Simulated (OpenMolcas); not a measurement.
# C2H6Al (SMILES [CH3][Al][CH3]): a chain of runs, part 2 of 4

OpenMolcas 26.06.

### 4 An energy scan at CASPT2(3,3)/ANO-RCC-VDZP (DKH2, RICD fitting, ipea shift 0.25 Eh, pt2 variant SS) (run 3)

The input, step3.inp:

```
>>> COPY $CurrDir/step2.RasOrb $Project.RasOrb
>>> ForEach K in (1, 2, 3, 4, 5, 6, 7, 8, 9)

&GATEWAY
 Coord=$CurrDir/point$K.xyz
 Basis=ANO-RCC-VDZP
 Group=NoSym
 RICD

&SEWARD

&RASSCF
 FileOrb=$Project.RasOrb
 Spin=2
 Nactel=3 0 0
 Inactive=14
 Ras2=3
 OrbListing=Nothing
 OrbAppear=Compact

&CASPT2
 Imaginary=0.2
 Frozen=7
>>> EndDo
```

Run with:

```bash
export MOLCAS_MEM=1860
pymolcas step3.inp > step3.log
```

Standard output:

```text
--- Start Module: gateway ---

                                              &GATEWAY

                       available to each process: 1.9 GB of memory, 1 thread

++    Symmetry information:
      ---------------------

                    Character Table for C1

                             E
                    a        1  x, y, xy, Rz, z, xz, Ry, yz, Rx, I
--

++    Basis set information:
      ----------------------

      Basis set label: C.ANO-RCC...3S2P1D.

      Electronic valence basis set:
      ------------------
      Associated Effective Charge   6.000000 au
      Associated Actual Charge      6.000000 au
      Nuclear Model: Point charge

      Shell  nPrim  nBasis  Cartesian Spherical Contaminant
         s      14       3        X
         p       9       2        X
         d       4       1                 X

      Basis set label: AL.ANO-RCC...4S3P1D.

      Electronic valence basis set:
      ------------------
      Associated Effective Charge  13.000000 au
      Associated Actual Charge     13.000000 au
      Nuclear Model: Point charge

      Shell  nPrim  nBasis  Cartesian Spherical Contaminant
         s      17       4        X
         p      12       3        X
         d       5       1                 X

      Basis set label: C.ANO-RCC...3S2P1D.

      Electronic valence basis set:
      ------------------
      Associated Effective Charge   6.000000 au
      Associated Actual Charge      6.000000 au
      Nuclear Model: Point charge

      Shell  nPrim  nBasis  Cartesian Spherical Contaminant
         s      14       3        X
         p       9       2        X
         d       4       1                 X

      Basis set label: H.ANO-RCC...2S1P.

      Electronic valence basis set:
      ------------------
      Associated Effective Charge   1.000000 au
      Associated Actual Charge      1.000000 au
      Nuclear Model: Point charge

      Shell  nPrim  nBasis  Cartesian Spherical Contaminant
         s       8       2        X
         p       4       1        X
--

++    Molecular structure info:
      -------------------------

                    ************************************************
                    **** Cartesian Coordinates / bohr, angstrom ****
                    ************************************************

     Center  Label                x              y              z                     x              y              z
        1      C1              -1.656341       1.972636      -1.803303             -0.876498       1.043874      -0.954267
        2      AL2              1.257050       1.169313       0.376307              0.665202       0.618774       0.199133
        3      C3               1.533517      -2.264130       1.785854              0.811502      -1.198126       0.945033
[... 5 lines of this table left out ...]
        9      H9               3.180224      -2.564407       2.988853              1.682902      -1.357026       1.581633

                    ***************************************
                    *    InterNuclear Distances / bohr    *
                    ***************************************

               1 C1            2 AL2           3 C3            4 H4            5 H5            6 H6
    1 C1       0.000000
    2 AL2      3.726107        0.000000
    3 C3       6.403704        3.721799        0.000000
    4 H4       1.861381        4.736910        6.377881        0.000000
[... 4 lines of this table left out ...]
    9 H9       8.181802        4.946177        2.061315        8.362358        9.423998        9.403834

               7 H7            8 H8            9 H9
    7 H7       0.000000
    8 H8       3.330196        0.000000
    9 H9       3.348558        3.349579        0.000000

                    *******************************************
                    *    InterNuclear Distances / angstrom    *
                    *******************************************

               1 C1            2 AL2           3 C3            4 H4            5 H5            6 H6
    1 C1       0.000000
    2 AL2      1.971771        0.000000
    3 C3       3.388694        1.969491        0.000000
    4 H4       0.985000        2.506665        3.375029        0.000000
[... 4 lines of this table left out ...]
    9 H9       4.329623        2.617404        1.090801        4.425169        4.986965        4.976295

               7 H7            8 H8            9 H9
    7 H7       0.000000
    8 H8       1.762264        0.000000
    9 H9       1.771981        1.772521        0.000000

                    **************************************
                    *    Valence Bond Angles / degree    *
                    **************************************
                          Atom centers                 Phi
                      4 H4       1 C1       5 H5       108.28
                      4 H4       1 C1       6 H6       108.25
                      5 H5       1 C1       6 H6       106.55
                      7 H7       3 C3       8 H8       106.92
                      7 H7       3 C3       9 H9       108.20
                      8 H8       3 C3       9 H9       108.25
--

            Nuclear Potential Energy             89.29664315 au

--- Stop Module: gateway /rc=_RC_ALL_IS_WELL_ ---

--- Start Module: seward ---

                                              &SEWARD

                       available to each process: 1.9 GB of memory, 1 thread

[... 131 lines left out ...]
      Convergence after 14 iterations
[... 12 lines left out ...]
      conf/sym  111     Coeff  Weight
[... 14 lines left out ...]
      RASSCF energy for state  1                   -321.62033916
[... 42 lines left out ...]
      Dipole Moment (debye):
[... 122 lines left out ...]
      Imaginary shift                            0.20
[... 51 lines left out ...]
      Total energy:            -321.9604956174
[... 293 lines left out ...]
                                         RASSCF iterations: Energy and convergence statistics
[... 21 lines left out ...]
      energy=    -321.631362
[... 11 lines left out ...]
++    Final optimization conditions:
[... 17 lines left out ...]
      Von Neumann Entropy (Root   1) =  0.57094
[... 109 lines left out ...]
 ###    WARNING: User changed nr of frozen orbitals.                         ###
[... 89 lines left out ...]
      Reference energy:        -321.6313623441
[... 230 lines left out ...]
      Nuclear repulsion energy =   88.48100028
[... 88 lines left out ...]
      printout of CI-coefficients larger than  0.05 for root  1
[... 9 lines left out ...]
      *                                                    Final results                                                     *
[... 19 lines left out ...]
::    RASSCF root number  1 Total energy:   -321.62722496
[... 98 lines left out ...]
      Spin density orbitals for root   1 are written to the SPDORB.1 file
[... 98 lines left out ...]
  FINAL CASPT2 RESULT:
[... 29 lines left out ...]
::    CASPT2 Root  1     Total energy:   -321.96570795
[... 288 lines left out ...]
      Note: transformation to natural orbitals
[... 8 lines left out ...]
      Natural orbitals and occupation numbers for root  1
[... 20 lines left out ...]
      Final state energy(ies):
[... 100 lines left out ...]
      Natural orbitals for root   1 are written to the RASORB.1 file
[... 72 lines left out ...]
 Compute H0 matrices for state    1
[... 34 lines left out ...]
      Reference weight:           0.88624
[... 301 lines left out ...]
      Convergence after 14 iterations
[... 12 lines left out ...]
      conf/sym  111     Coeff  Weight
[... 14 lines left out ...]
      RASSCF energy for state  1                   -321.57549384
[... 42 lines left out ...]
      Dipole Moment (debye):
[... 122 lines left out ...]
      Imaginary shift                            0.20
[... 49 lines left out ...]
      Total energy:            -321.9103027761
[... 291 lines left out ...]
                                         RASSCF iterations: Energy and convergence statistics
[... 21 lines left out ...]
      energy=    -321.538999
[... 14 lines left out ...]
++    Final optimization conditions:
[... 17 lines left out ...]
      Von Neumann Entropy (Root   1) =  0.87283
[... 109 lines left out ...]
 ###    WARNING: User changed nr of frozen orbitals.                         ###
[... 87 lines left out ...]
      Reference energy:        -321.5389993709
[... 227 lines left out ...]
      Nuclear repulsion energy =   86.42554717
[... 88 lines left out ...]
      printout of CI-coefficients larger than  0.05 for root  1
[... 13 lines left out ...]
      *                                                    Final results                                                     *
[... 19 lines left out ...]
::    RASSCF root number  1 Total energy:   -321.50905304
[... 98 lines left out ...]
      Spin density orbitals for root   1 are written to the SPDORB.1 file
[... 96 lines left out ...]
  FINAL CASPT2 RESULT:
[... 29 lines left out ...]
::    CASPT2 Root  1     Total energy:   -321.84000748
[... 286 lines left out ...]
      Note: transformation to natural orbitals
[... 12 lines left out ...]
      Natural orbitals and occupation numbers for root  1
[... 20 lines left out ...]
      Final state energy(ies):
[... 98 lines left out ...]
      Natural orbitals for root   1 are written to the RASORB.1 file
[... 72 lines left out ...]
 Compute H0 matrices for state    1
[... 32 lines left out ...]
      Reference weight:           0.88493
[... 300 lines left out ...]
      Convergence after 11 iterations
[... 12 lines left out ...]
      conf/sym  111     Coeff  Weight
[... 14 lines left out ...]
      RASSCF energy for state  1                   -321.49552230
[... 42 lines left out ...]
      Dipole Moment (debye):
[... 41 lines left out ...]
      Total       -0.4901   0.5598  -0.5924  -0.0011   0.1031   0.1032   0.1086   0.1088   0.1000
--

      Natural Bond Order analysis for root number:  1

++    Natural Bond Order analysis
      ---------------------------
      Based on LoProp computed density
      -------------------------------------------------------------------------------------
      Atom A       Atom B       Bond Order
      -------------------------------------------------------------------------------------
      NBO located      0.995 non-bonded electrons on atom C1
      NBO located      1.007 non-bonded electrons on atom AL2
      NBO located      1.000 non-bonded electrons on atom AL2
      NBO located      1.000 non-bonded electrons on atom AL2
      NBO located      0.999 non-bonded electrons on atom AL2
      NBO located      1.000 non-bonded electrons on atom AL2
      NBO located      0.997 non-bonded electrons on atom C3
      The remaining   11.134 electrons are to be considered as diffuse
--

--

      Average orbitals are written to the RASORB file
      Natural orbitals for root   1 are written to the RASORB.1 file
      Spin density orbitals for root   1 are written to the SPDORB.1 file

--- Stop Module: rasscf /rc=_RC_ALL_IS_WELL_ ---
--- Module rasscf spent 1 second ---

--- Start Module: caspt2 ---

                                              &CASPT2

                       available to each process: 1.9 GB of memory, 1 thread

 ###############################################################################
 ###    WARNING: User changed nr of frozen orbitals.                         ###
 ###############################################################################

++    Wave function specifications:
      -----------------------------

      Number of closed shell electrons          14
      Number of electrons in active shells       3
      Max number of holes in RAS1 space          0
      Max number of electrons in RAS3 space      0
      Number of inactive orbitals                7
      Number of active orbitals                  3
      Number of secondary orbitals              59
      Spin quantum number                      0.5
      State symmetry                             1
      Number of CSFs                             8
      Number of CASSCF root(s) available         1
      CASPT2 state passed to geometry opt.       1
      A file JOBMIX will be created
      This is a CASSCF or RASSCF reference function
--

++    Orbital specifications:
      -----------------------

      Symmetry species                           1
                                                 a
      Frozen orbitals                            7
      Inactive orbitals                          7
      Active orbitals                            3
      Secondary orbitals                        59
      Deleted orbitals                           0
      Number of basis functions                 76
--

++    CASPT2 specifications:
      ----------------------

      Type of calculation                        SS-CASPT2
      Fock operator                              state-specific
      IPEA shift                                 0.25
      Real shift                                 0.00
      Imaginary shift                            0.20
      The input orbitals will be transformed to quasi-canonical
--

--------------------------------------------------------------------------------
 Estimated memory requirements:
  POLY3 :                   250248
  RHS:                      368164
  SIGMA :                   398680
  PRPCTL:                        0
 Available workspace:    232486298

++ CASPT2 computation for group   1

********************************************************************************
 Multi-State initialization phase begins for group   1
--------------------------------------------------------------------------------
********************************************************************************
 Compute H0 matrices for state    1
--------------------------------------------------------------------------------
--------------------------------------------------------------------------------
 H0 matrices have been computed.

********************************************************************************
  CASPT2 EQUATION SOLUTION
--------------------------------------------------------------------------------

  Total nr of CASPT2 parameters:
   Before reduction:      192465
   After  reduction:      185057

 Variance of |WF0>:       0.9637452626

 The contributions to the second order correlation energy in atomic units.
-----------------------------------------------------------------------------------------------------------------------------
  IT.      VJTU        VJTI        ATVX        AIVX        VJAI        BVAT        BJAT        BJAI        TOTAL       RNORM
-----------------------------------------------------------------------------------------------------------------------------
   1    -0.000024   -0.000348   -0.000126   -0.014051   -0.009976   -0.003250   -0.038414   -0.258908   -0.325096    0.001973
   2    -0.000024   -0.000355   -0.000127   -0.014141   -0.010007   -0.003263   -0.038454   -0.258945   -0.325318    0.000220
   3    -0.000024   -0.000355   -0.000127   -0.014143   -0.010006   -0.003264   -0.038455   -0.258943   -0.325318    0.000031
   4    -0.000024   -0.000356   -0.000127   -0.014142   -0.010006   -0.003263   -0.038454   -0.258943   -0.325315    0.000003
-----------------------------------------------------------------------------------------------------------------------------

  FINAL CASPT2 RESULT:

      Reference energy:        -321.4955223032
      E2 (Non-variational):      -0.3253147671
      Shift correction:          -0.0024286907
      E2 (Variational):          -0.3277434578
      Total energy:            -321.8232657610
      Residual norm:              0.0000004588
      Reference weight:           0.88588

      Contributions to the CASPT2 correlation energy
      Active & Virtual Only:         -0.0033909214
      One Inactive Excited:          -0.0526201613
      Two Inactive Excited:          -0.2693036845

++ Denominators, etc.
--------------------------------------------------------------------------------------------------------------
 Report on small energy denominators, large coefficients, and large energy contributions.
CASE  SYMM ACTIVE-MIX  NON-ACTIVE INDICES          DENOMINATOR     RHS VALUE       COEFFICIENT     CONTRIBUTION
VJTU     1  Mu1.0001  In1.014                       0.24743007      0.00022236     -0.00036687     -0.00000008
ATVX     1  Mu1.0001  Se1.018                       0.26922520      0.00000038      0.00000227      0.00000000
ATVX     1  Mu1.0001  Se1.019                       0.28530114     -0.00000690      0.00008183     -0.00000000
AIVX     1  Mu1.0005  In1.014 Se1.024               0.98219773     -0.02867789      0.02793547     -0.00080113
--

   (Skipping property calculation,
    use PROP keyword to activate)
--

  Total CASPT2 energies:
::    CASPT2 Root  1     Total energy:   -321.82326576

  A NEW JOBIPH FILE NAMED 'JOBMIX' IS PREPARED.
********************************************************************************
--- Stop Module: caspt2 /rc=_RC_ALL_IS_WELL_ ---

>>> END FOREACH

.##################.
.# Happy landing! #.
.##################.

    Timing: Wall=31.78 User=28.49 System=3.14
```

Run time: 32 s. Hardware: 1 thread of Intel Xeon 6975P-C (Granite Rapids), shared host; peak memory 0.083 GiB.

The scan, from its lowest point:

```tsv
H4–C1 (Å)	energy (kJ/mol)
0.985	26.9
1.095	0.0
1.204	13.2
1.368	67.8
1.587	158.7
1.861	260.6
2.189	343.3
2.627	383.3
3.284	387.2
```

(Part 2 of 4 ends here.)
